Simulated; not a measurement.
Rock-salt SrTe, treated with BLYP (plane waves, PAW).

Settings: plane-wave cutoff 520 eV, 10×10×10 k mesh, Fermi–Dirac smearing 0.01 eV, scalar-relativistic PAW data made under PBE.

The cell has the measured lattice: a = 6.640 Å, b = 6.640 Å, c = 6.640 Å, α = 90.00°, β = 90.00°, γ = 90.00°.

Problem. Predict the band gap, smallest direct gap on the k points sampled and Γ–Γ gap.

Solution. 
- band gap = 1.85 eV
- smallest direct gap on the k points sampled = 2.56 eV
- Γ–Γ gap = 3.08 eV

Note: cell and atoms aren't relaxed at this level (pressure 3.1 GPa).

Spin–orbit coupling is not included; with these elements it can move the gap by several tenths of an eV or more.

The program is an electronic-structure code.
